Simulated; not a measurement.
Surface energy of the (0001) face of hcp Zr at several levels of theory

No measured value is used here.

| level (code) | value (J/m²) |
|---|---|
| LDA | 1.82 |
| PBE | (withheld) |
| PBEsol | 1.77 |

### Question
Fill in the missing entries.

### Answer

- PBE, value (J/m²): 1.61

Computed faces are unreconstructed. Each level is taken at its own relaxed cell. The program's density-functional and Hartree–Fock values are scalar-relativistic unless marked +SOC, with PAW data made under PBE.
